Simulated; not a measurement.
Isomers of C4H7FS, relaxed with PBE0-D4/def2-TZVP; electronic energies, one conformer each and not always the lowest. Functionals use def2-TZVPP; CBS adds triple-zeta CCSD(T) − MP2 to the MP2 limit of def2-TZVPP and def2-QZVPP.

Problem. Order them by energy at frozen-core CCSD(T)/CBS, lowest first. (Estimate.)
A. `CC(=S)C(C)F`
B. `CC(C)(F)C=S`
C. `C/C=C(\F)SC`

Solution. A (0.0 kcal/mol), B (2.7 kcal/mol), C (6.9 kcal/mol).

Problem. How do MP2/CBS(def2), PBE-D4, r2SCAN-D4, PBE0-D4 place them (kcal/mol, against `CC(=S)C(C)F`)? (An estimate is asked.)

Solution. The calculation gave: 
| isomer | MP2/CBS(def2) | PBE-D4 | r2SCAN-D4 | PBE0-D4 |
| --- | --- | --- | --- | --- |
| `CC(C)(F)C=S` | 2.9 | 4.2 | 3.8 | 3.9 |
| `C/C=C(\F)SC` | 7.1 | 3.6 | 4.9 | 4.3 |

Wall-clock times of runs on species here: PBE0-D4/def2-TZVP relaxation (3 runs), 11 to 21 s each. They ran on one NVIDIA H100 GPU, with 2 threads of AMD EPYC 7R13. Shared hosts and GPUs; development build.
